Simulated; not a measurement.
Program: an electronic-structure code. Geometries: PBE0-D4/def2-TZVP. ΔE: electronic, gas phase. CCSD(T)/CBS is the MP2 limit (def2-TZVPP, def2-QZVPP) plus CCSD(T) − MP2 in def2-TZVPP, frozen cores. This one scheme is used for every species. Functionals use def2-TZVPP. Each species was taken in one conformer, which may not be the lowest.

`OCCCO` + H₂ → `CCO` + CH₃OH  (hydrogenolysis of a C–C bond)

CCSD(T)/CBS gives -11.8 kcal/mol.

(1) Another level gave -13.7 kcal/mol. Which?
A. PBE0/def2-TZVPP
B. BLYP/def2-TZVPP
C. r2SCAN0-D4/def2-TZVPP
D. MP2/def2-TZVPP

Largest T1 diagnostic among the species: 0.010.

## Answers

(1) A. PBE0 -13.7, BLYP -15.3, r2SCAN0-D4 -12.4, MP2/def2-TZVPP -11.2 kcal/mol.

The D4 term adds +2.3 kcal/mol with B3LYP and +1.3 kcal/mol with PBE0; it sums over pairs of atoms, weighted by their polarisabilities, and B3LYP, whose exchange is more repulsive, gets the larger term. In def2-TZVPP, CCSD(T) changes the Hartree–Fock value by +5.4 kcal/mol (the triples alone add +1.1 kcal/mol) and MP2 changes it by +6.1 kcal/mol.

B3LYP here is the variant with VWN-RPA as its local correlation; programs differ in this.

CCSD(T)/CBS has its own doubt, a few kJ/mol and more with outer-core shells, so smaller differences from it don't rank the levels.

Wall times of runs on species here (2 to 13 atoms): PBE0-D4/def2-TZVPP single point (4 runs), 0.05 to 2.7 s each; PBE0-D4/def2-TZVP vibrational analysis (4 runs), 0.15 s to 2.9 min each. They ran on 2 to 4 threads of Arm Neoverse V1 (where recorded). Some hosts were shared with other jobs. The program was a development build.
